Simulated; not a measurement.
Input:

Input:
```yaml
crystal:
  periodic: [false, false, false]
  atoms:
    - {symbol: C, position_ang: [1.22403242, 0.15618539, 0.11364160]}
    - {symbol: O, position_ang: [-0.00098548, -0.29679360, -0.39947022]}
    - {symbol: C, position_ang: [-1.22329265, 0.06661010, 0.18623064]}
    - {symbol: H, position_ang: [1.82084480, -0.75180383, 0.30687020]}
    - {symbol: H, position_ang: [1.11006439, 0.79600610, 0.98397379]}
    - {symbol: H, position_ang: [1.73891874, 0.64544443, -0.73103846]}
    - {symbol: H, position_ang: [-1.73970461, -0.88212459, 0.41247810]}
    - {symbol: H, position_ang: [-1.82163068, 0.51512366, -0.62543056]}
    - {symbol: H, position_ang: [-1.10504745, 0.71493011, 1.04967526]}
basis:
  gaussian:
    orbitals: 6-31G*
hamiltonian:
  xc: {name: PBE0}
total_charge: 1
magnetization: {spin_polarized: true, initial_magnetization: 1}
```

Q: What final total energy does it print?

A: -154.48770 Eh (PBE0/6-31G*).
